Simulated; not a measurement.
For solid iodine, PBE (plane waves, PAW) gives:

```
Item                                   Value
-----------------------------  -------------
equilibrium volume per atom    51.51 Å³/atom
band gap at the measured cell        1.11 eV
```

**Question.** What does r²SCAN+SOC (PAW) give for the same quantities?

**Answer.** 
- equilibrium volume per atom: 44.19 Å³/atom (drops by 14 %)
- band gap at the measured cell: 1.08 eV (shrinks by 0.03 eV)

Changes are worked out from the printed values.

Unless a cell is named, each level is at its own relaxed cell (PBE 51.51, r²SCAN+SOC 44.16 Å³/atom).

Spin–orbit coupling is included only where a level's name says +SOC; with heavier elements it mostly lowers gaps and can invert bands. Density-functional gaps are differences of (generalised) Kohn–Sham levels.

Caveats: for a layered or molecular solid the relaxed cell lies over 5 % above the published volume, where the minimum can be shallow (PBE); the cell comes from a level without a dispersion term, which matters for the spacing of layers, chains or molecules (PBE, r²SCAN+SOC). The program's density-functional and Hartree–Fock values are scalar-relativistic unless marked +SOC, with PAW data made under PBE.
